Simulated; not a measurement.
The input (input.yaml):

```yaml
crystal:
  periodic: [false, false, false]
  atoms:
    - { symbol: Al, position_ang: [-0.037093, -0.683003, -0.364206] }
    - { symbol: Cl, position_ang: [-0.004221, -0.647376, 3.063973] }
    - { symbol: H, position_ang: [1.119536, 0.451505, -0.23574] }
    - { symbol: "N", position_ang: [-1.604929, -0.059461, -0.998873] }
    - { symbol: H, position_ang: [-2.446415, -0.61757, -1.141892] }
    - { symbol: H, position_ang: [-1.776235, 0.915822, -1.252435] }
    - { symbol: H, position_ang: [0.194257, 0.640082, 3.369173] }
magnetization:
  spin_polarized: true
  initial_magnetization: 1
basis:
  gaussian: { orbitals: "6-31G*" }
hamiltonian:
  xc: pbe
relax:
  f_tol: 0.03
  max_steps: 50
```

Command:

```bash
$ dft run input.yaml --threads 1 --pin off --max-ram 2048MiB --backend cpu --events-out ev --progress --plain --runs-dir out
```

Hardware: 1 thread of AMD EPYC 7R43 64-Core Processor (Zen 3) (shared host).

Task: Roughly how long does this run take, and how much memory?

Result: 2.3 min, with a peak of 0.17 GiB, for 50 ionic steps.
